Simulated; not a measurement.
Program: an electronic-structure code.

Input file:

```yaml
crystal:
  periodic: [false, false, false]
  atoms:
    - { symbol: B, position_ang: [0.728702, -0.622179, 0.693171] }
    - { symbol: Cl, position_ang: [0.272781, 0.818936, 1.558896] }
    - { symbol: C, position_ang: [0.562181, -0.72107, -0.867763] }
    - { symbol: H, position_ang: [0.849465, -1.734345, -1.316835] }
    - { symbol: H, position_ang: [-0.315766, -0.217141, -1.370602] }
    - { symbol: H, position_ang: [1.305192, 0.092666, -1.273179] }
    - { symbol: H, position_ang: [1.272558, -1.499977, 1.177501] }
basis:
  gaussian: { orbitals: def2-SVP }
hamiltonian:
  xc: b3lyp
  dispersion: d4
md:
  timestep: 0.5
  n_steps: 25
  ensemble: NVE
  temperature: 400.0
  initial_velocities: maxwell_boltzmann
  seed: 325639
  nose_hoover: { tau: 20.0, chain_length: 1 }
```

Run as:

```bash
$ dft run input.yaml --threads 1 --pin off --max-ram 2048MiB --backend cpu --events-out ev --progress --plain --runs-dir out
```

**Question.** Does this input run?

**Answer.** The input was rejected before any iteration.

```
Error: YAML parse error: error: line 19 column 13: unknown variant `NVE`, expected one of nve, nve_milne, nvt_langevin, nvt_nose_hoover, npt_langevin
  --> <input>:19:13
   |
17 |   timestep: 0.5
18 |   n_steps: 25
19 |   ensemble: NVE
   |             ^ unknown variant `NVE`, expected one of nve, nve_milne, nvt_langevin, nvt_nose_hoover, npt_langevin
20 |   temperature: 400.0
21 |   initial_velocities: maxwell_boltzmann
```

Run time: the B3LYP-D4/def2-SVP dynamics run behind this (7 atoms in its input) lasted 0.02 s of wall time on one thread of Arm Neoverse V2. The host was shared, so the time is rough. The program was a development build.
